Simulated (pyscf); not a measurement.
**Four-centre exchange: H₃C–Al(CH₃)–Cl + HF -> H₃C–Al(CH₃)–F + HCl**

Gas phase, singlet surface, charge 0. Bonds broken: Al2–Cl4, F11–H12. Bonds formed: Al2–F11, Cl4–H12. Single points on ωB97X-D3(BJ)/def2-SVP structures (PySCF, gas phase).

Transition state (Å):

```xyz
12

C      1.0497    -0.2615     0.4346
Al    -0.6431    -0.4923    -0.4879
C     -1.0289    -1.4208    -2.1487
Cl    -2.2944    -1.1692     1.1490
H      0.9229     0.2768     1.3881
H      1.7715     0.3083    -0.1758
H      1.5180    -1.2344     0.6621
H     -0.5506    -0.9243    -3.0108
H     -2.1120    -1.4626    -2.3489
H     -0.6543    -2.4584    -2.1265
F     -1.7378     0.9505    -0.2578
H     -2.3248     0.1820     0.5623
```

One imaginary mode, 511i cm⁻¹; descent along it reached the two sides named, in the forms told below.

```
bond     change  reactant side (Å)  saddle  product side
-------  ------  -----------------  ------  ------------
Al2–Cl4  breaks              2.205   2.422           2.7
F11–H12  breaks              0.961   1.268         1.909
Al2–F11   forms              2.057   1.826         1.716
Cl4–H12   forms              2.087   1.473         1.304
```

Electronic energies relative to the separated reactants (kcal/mol):

```json
[
 {"level": "ωB97X-D3(BJ)/def2-TZVP", "barrier": "-8.6", "reaction energy": "-3.3", "reverse barrier": "-5.3"},
 {"level": "PBE/def2-TZVP", "barrier": "-11.6", "reaction energy": "-5.8", "reverse barrier": "-5.8"},
 {"level": "r²SCAN/def2-TZVP", "barrier": "-12.1", "reaction energy": "-5.7", "reverse barrier": "-6.4"},
 {"level": "B3LYP-D3(BJ)/def2-TZVP", "barrier": "-9.1", "reaction energy": "-6.0", "reverse barrier": "-3.1"},
 {"level": "PBE0-D3(BJ)/def2-TZVP", "barrier": "-9.7", "reaction energy": "-3.8", "reverse barrier": "-5.9"},
 {"level": "M06-2X/def2-TZVP", "barrier": "-8.5", "reaction energy": "-4.8", "reverse barrier": "-3.7"},
 {"level": "ωB97M-D3(BJ)/def2-TZVP", "barrier": "-8.4", "reaction energy": "-5.6", "reverse barrier": "-2.8"},
 {"level": "HF/def2-TZVP", "barrier": "5.4", "reaction energy": "-5.4", "reverse barrier": "10.8"}
]
```

With ωB97M-D3(BJ)/def2-TZVP energies and thermal terms (ideal gas, 1 atm, RRHO with modes under 100 cm⁻¹ raised to 100, one conformer, R ln 2 for chiral ones without a mode under 150 cm⁻¹), in kcal/mol:

```tsv
T (K)	ΔH‡	ΔG‡	ΔH	ΔG
298	-10.3	0.2	-6.8	-6.9
600	-10.5	10.9	-6.9	-6.9
900	-10.2	21.6	-6.9	-6.9
1200	-9.7	32.2	-6.9	-6.9
```

On the reactant side the descent ends in an adduct with a Al–F contact, 13.7 kcal/mol under the separated species and 5.1 kcal/mol under the saddle at ωB97X-D3(BJ)/def2-TZVP. On the product side the descent ends in an adduct with a Al–Cl contact, 9.5 kcal/mol under the separated species and 4.2 kcal/mol under the saddle at ωB97X-D3(BJ)/def2-TZVP. At ωB97X-D3(BJ)/def2-TZVP, PBE, r²SCAN, B3LYP-D3(BJ), PBE0-D3(BJ), M06-2X, ωB97M-D3(BJ) the saddle lies under the separated reactants, which points to a path from their complex (located at ωB97X-D3(BJ) alone). At ωB97X-D3(BJ)/def2-TZVP, PBE, r²SCAN, B3LYP-D3(BJ), PBE0-D3(BJ), M06-2X, ωB97M-D3(BJ) the saddle lies under the separated products, which points to a path from their complex (located at ωB97X-D3(BJ) alone). What is counted as formed (Al–F) is already present as a longer contact in the reactant adduct; forming that adduct is a step of its own. What is counted as broken (Al–Cl) persists as a longer contact in the product adduct; parting that adduct is a step of its own. This is the saddle that the search found; another between the same sides may lie lower.
